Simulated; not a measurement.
**Molecular dynamics of H4OSi**

Input file:

```yaml
crystal:
  periodic: [false, false, false]
  atoms:
    - { symbol: Si, position_ang: [-0.5968, 0.4949, -0.528] }
    - { symbol: H, position_ang: [0.9262, 0.1626, -0.6208] }
    - { symbol: O, position_ang: [1.155, -0.2873, 0.5641] }
    - { symbol: H, position_ang: [-1.5512, -0.6192, -0.4333] }
    - { symbol: H, position_ang: [-1.1602, 1.489, 0.3856] }
    - { symbol: H, position_ang: [1.227, -1.24, 0.6326] }
magnetization:
  spin_polarized: true
basis:
  gaussian: { orbitals: def2-SVP }
hamiltonian:
  xc: hf
md:
  timestep: 0.5
  n_steps: 150
  ensemble: nve
  temperature: 600.0
  initial_velocities: maxwell_boltzmann
  seed: 688830
```

Launched with:

```bash
$ dft run input.yaml --threads 1 --pin off --max-ram 2048MiB --backend cpu --events-out ev --progress --plain --runs-dir out
```

It starts from a rough guess of a transition structure, not a stationary point.

Output, in part (one step line in 6, the closing report, with atoms numbered from 0):

```
md step     0: t =     0.00 fs  T =   600.0 K  F+E_penalty+E_count = -9954.86172719 eV  E_kin = 0.310224 eV  conserved = -9954.55150320 eV  (122 SCF iters)
md step     6: t =     3.00 fs  T =   907.7 K  F+E_penalty+E_count = -9955.01765018 eV  E_kin = 0.469307 eV  conserved = -9954.54834311 eV  (39 SCF iters)
md step    12: t =     6.00 fs  T =  2392.9 K  F+E_penalty+E_count = -9955.79769952 eV  E_kin = 1.237207 eV  conserved = -9954.56049273 eV  (37 SCF iters)
md step    18: t =     9.00 fs  T =  3275.1 K  F+E_penalty+E_count = -9956.25554179 eV  E_kin = 1.693375 eV  conserved = -9954.56216664 eV  (34 SCF iters)
md step    24: t =    12.00 fs  T =  2237.5 K  F+E_penalty+E_count = -9955.70592655 eV  E_kin = 1.156897 eV  conserved = -9954.54902966 eV  (29 SCF iters)
md step    30: t =    15.00 fs  T =  4383.3 K  F+E_penalty+E_count = -9956.83242602 eV  E_kin = 2.266328 eV  conserved = -9954.56609830 eV  (33 SCF iters)
md step    36: t =    18.00 fs  T =  3851.9 K  F+E_penalty+E_count = -9956.55393949 eV  E_kin = 1.991590 eV  conserved = -9954.56234928 eV  (32 SCF iters)
md step    42: t =    21.00 fs  T =  1970.5 K  F+E_penalty+E_count = -9955.56705482 eV  E_kin = 1.018832 eV  conserved = -9954.54822300 eV  (29 SCF iters)
md step    48: t =    24.00 fs  T =  3514.5 K  F+E_penalty+E_count = -9956.38284895 eV  E_kin = 1.817144 eV  conserved = -9954.56570526 eV  (29 SCF iters)
md step    54: t =    27.00 fs  T =  3480.2 K  F+E_penalty+E_count = -9956.36225711 eV  E_kin = 1.799397 eV  conserved = -9954.56286003 eV  (30 SCF iters)
md step    60: t =    30.00 fs  T =  2283.5 K  F+E_penalty+E_count = -9955.72939839 eV  E_kin = 1.180644 eV  conserved = -9954.54875484 eV  (34 SCF iters)
md step    66: t =    33.00 fs  T =  3616.8 K  F+E_penalty+E_count = -9956.43799748 eV  E_kin = 1.870031 eV  conserved = -9954.56796643 eV  (39 SCF iters)
md step    72: t =    36.00 fs  T =  2702.7 K  F+E_penalty+E_count = -9955.96182426 eV  E_kin = 1.397428 eV  conserved = -9954.56439609 eV  (36 SCF iters)
md step    78: t =    39.00 fs  T =   876.8 K  F+E_penalty+E_count = -9955.00032013 eV  E_kin = 0.453354 eV  conserved = -9954.54696621 eV  (34 SCF iters)
md step    84: t =    42.00 fs  T =  1705.7 K  F+E_penalty+E_count = -9955.44933023 eV  E_kin = 0.881891 eV  conserved = -9954.56743953 eV  (39 SCF iters)
md step    90: t =    45.00 fs  T =  2344.5 K  F+E_penalty+E_count = -9955.77285216 eV  E_kin = 1.212185 eV  conserved = -9954.56066686 eV  (39 SCF iters)
md step    96: t =    48.00 fs  T =  1516.0 K  F+E_penalty+E_count = -9955.33376978 eV  E_kin = 0.783809 eV  conserved = -9954.54996044 eV  (60 SCF iters)
md step   102: t =    51.00 fs  T =  1282.8 K  F+E_penalty+E_count = -9955.20296047 eV  E_kin = 0.663250 eV  conserved = -9954.53971091 eV  (55 SCF iters)
md step   108: t =    54.00 fs  T =  1883.9 K  F+E_penalty+E_count = -9955.52458322 eV  E_kin = 0.974074 eV  conserved = -9954.55050886 eV  (35 SCF iters)
md step   114: t =    57.00 fs  T =  2279.8 K  F+E_penalty+E_count = -9955.73201605 eV  E_kin = 1.178755 eV  conserved = -9954.55326081 eV  (39 SCF iters)
md step   120: t =    60.00 fs  T =  2277.5 K  F+E_penalty+E_count = -9955.72931850 eV  E_kin = 1.177533 eV  conserved = -9954.55178520 eV  (30 SCF iters)
md step   126: t =    63.00 fs  T =  2031.8 K  F+E_penalty+E_count = -9955.60277880 eV  E_kin = 1.050541 eV  conserved = -9954.55223754 eV  (29 SCF iters)
md step   132: t =    66.00 fs  T =  2559.5 K  F+E_penalty+E_count = -9955.88347192 eV  E_kin = 1.323353 eV  conserved = -9954.56011846 eV  (31 SCF iters)
md step   138: t =    69.00 fs  T =  2373.8 K  F+E_penalty+E_count = -9955.79261326 eV  E_kin = 1.227346 eV  conserved = -9954.56526751 eV  (31 SCF iters)
md step   144: t =    72.00 fs  T =  1765.9 K  F+E_penalty+E_count = -9955.46355653 eV  E_kin = 0.913029 eV  conserved = -9954.55052803 eV  (31 SCF iters)
md step   150: t =    75.00 fs  T =  2652.4 K  F+E_penalty+E_count = -9955.93305313 eV  E_kin = 1.371377 eV  conserved = -9954.56167575 eV  (61 SCF iters)
Total energy: -9955.93305313 eV, -365.8737913289 hartree
Atom 0 at    -1.040584     0.618869    -0.727356 Å, force    -0.260327    -0.213187    -0.442797 eV/Å
Atom 1 at     1.315988    -0.481876     1.496945 Å, force    -3.435103     0.861670     3.198904 eV/Å
Atom 2 at     1.852904    -0.566106     0.802370 Å, force     2.784891     0.103505    -6.614517 eV/Å
Atom 3 at    -1.834316    -0.189204     0.286400 Å, force     0.329192     0.432867     0.091047 eV/Å
Atom 4 at    -0.252949     1.653133     0.031258 Å, force    -0.237262    -0.176104     0.339967 eV/Å
Atom 5 at     1.500676    -0.218474    -0.077853 Å, force     0.818608    -1.008750     3.427397 eV/Å
Dipole moment:    -0.366530     0.185665     0.015223 e Å
```

The run went to its last step. The conserved energy stayed within 3.8 meV per atom of its start (net change -1.7 meV per atom), so there is no drift, though single steps change it by up to 25 meV in the whole system, a sign of fast motions only just resolved. The system heated up, since it started high on the potential surface and ran downhill. A run of 0.075 ps of so small a system gives no equilibrium averages.

The step under study would form Si1–H2, Si1–O3 and break H2–O3. These pairs go: Si1–H2 1.56 → 3.42 Å, Si1–O3 2.21 → 3.48 Å, H2–O3 1.29 → 0.88 Å. In the last frame they stand as before the step (other bonds may differ from the relaxed reactants and products). It ends as H2O + H2Si. Pairs count as bonded within 1.25 times the sum of covalent radii (0.12 Å more for H–H).

Last frame:

```xyz
6
Properties=species:S:1:pos:R:3
Si -1.041 0.619 -0.727
H 1.316 -0.482 1.497
O 1.853 -0.566 0.802
H -1.834 -0.189 0.286
H -0.253 1.653 0.031
H 1.501 -0.218 -0.078
```

Time of the run: 48 s on 1 thread of Arm Neoverse V2 (shared host), peak memory 0.094 GiB.
